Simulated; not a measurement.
# CH₅ (doublet): inputs that go wrong at distance C1–H5 along a hydrogen transfer = 1.301 Å

2 inputs are run for CH₅ (doublet) as typed; the log has to tell whether the result can be used and what must change.

Method: the settings change from run to run; program: unnamed code, Gaussian basis.

### Step 1. The system

The geometry derives from fragments relaxed apart (PBE0/def2-TZVP) and kept rigid, so it is no stationary point. A hydrogen atom is moved between rigid fragments.

6 atoms, charge 0, spin multiplicity 2.

Atoms are counted from 1 here; the program's logs count them from 0.

Bond lengths: C1–H2 1.090 Å, C1–H3 1.090 Å, C1–H4 1.090 Å, C1–H5 1.301 Å. Angles: H2–C1–H3 109.5°, H2–C1–H4 109.5°, H2–C1–H5 109.5°, H3–C1–H4 109.5°, H3–C1–H5 109.5°, H4–C1–H5 109.5°.

### Step 2. Attempt 1

Contents of in.yaml:

```yaml
crystal:
  periodic: [false, false, false]
  atoms:
    - {symbol: C, position_ang: [-0.150176, 0.000000, 0.000000]}
    - {symbol: H, position_ang: [-0.513381, 1.027301, 0.000000]}
    - {symbol: H, position_ang: [-0.513381, -0.513650, 0.889668]}
    - {symbol: H, position_ang: [-0.513381, -0.513650, -0.889669]}
    - {symbol: H, position_ang: [1.150824, 0.000000, 0.000000]}
    - {symbol: H, position_ang: [2.178824, 0.000000, 0.000000]}
basis:
  gaussian: {orbitals: cc-pVTZ-DK}
magnetization: {spin_polarized: false, initial_magnetization: 1}
hamiltonian: {xc: r2scan}
correlation: {method: fic_mrcisd_q, electrons: outside_noble_gas, active_space: {window: {electrons: 3, orbitals: 3}}}
```

Started as:

```
> dft run in.yaml --threads 1 --pin off --events-out ev --progress --plain --max-ram 2393MiB
```

Output:

```text
Error: invalid value for `correlation.active_space`: it starts from restricted Hartree–Fock orbitals; set hamiltonian.xc: hf without magnetization.spin_polarized
```

Wall time 0.03 s (1 thread of AMD EPYC 7R13, shared host).

**Diagnosis.** The run was refused. An active space is asked on a functional's orbitals. Cure: start from Hartree-Fock.

### Step 3. Attempt 2

Contents of in.yaml:

```yaml
crystal:
  periodic: [false, false, false]
  atoms:
    - {symbol: C, position_ang: [-0.150176, 0.000000, 0.000000]}
    - {symbol: H, position_ang: [-0.513381, 1.027301, 0.000000]}
    - {symbol: H, position_ang: [-0.513381, -0.513650, 0.889668]}
    - {symbol: H, position_ang: [-0.513381, -0.513650, -0.889669]}
    - {symbol: H, position_ang: [1.150824, 0.000000, 0.000000]}
    - {symbol: H, position_ang: [2.178824, 0.000000, 0.000000]}
basis:
  gaussian: {orbitals: cc-pVDZ}
magnetization: {spin_polarized: false, initial_magnetization: 1}
correlation: {method: sc_nevpt2, electrons: outside_noble_gas, active_space: {window: {electrons: 3, orbitals: 3}, states: [{multiplicity: 3, weights: [-1, 1]}]}}
```

Same command.

Output:

```text
Error: set 0 asks for 2 states and needs as many positive weights; it has [-1.0, 1.0]
```

It took 0.03 s on 1 thread of AMD EPYC 7R13, shared host.

**Diagnosis.** The run was refused. The states' weights or spin are impossible. Cure: give positive weights and a multiplicity that fits.

### Step 4. How the runs ended

```csv
attempt,level,ended,cause,time
1,"MRCISD+Q(3,3)/cc-pVTZ-DK",refused,an active space is asked on a functional's orbitals,0.03 s
2,"NEVPT2(3,3)/cc-pVDZ",refused,the states' weights or spin are impossible,0.03 s
```

2 refused.
